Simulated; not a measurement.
A structure relaxed at PBE0-D4/def2-SVP, charge 0, singlet:

Cartesian coordinates in Å:
```
C 0.5537 -0.2927 -0.1377
C -1.6764 0.8817 0.4057
C -2.8032 1.4754 0.6858
C 2.8063 -1.4735 -0.6771
C -0.5558 0.2914 0.1315
C 1.6754 -0.8823 -0.4083
```

(1) Give its formula and point group.

(2) Summarise the bond lengths by kind (pairs closer than 1.2 times the sum of covalent radii, bridged metal pairs left out).

## Answers

(1) C6. Point group D∞h (tolerance 0.1 Å).

(2) 5 × C–C 1.28 to 1.30 Å.

The restricted singlet is unstable towards broken spin symmetry at other levels; at PBE0-D4/def2-SVP this wasn't settled. Another isomer (singlet) lies 1.06 eV lower at PBE0-D4/def2-TZVP; other spin states weren't run for this one.

A run of the PBE0-D4/def2-SVP relaxation behind this (6 atoms in its input) needed 36 s on 2 threads of Arm Neoverse V1. The host was shared, and the program was a development build.
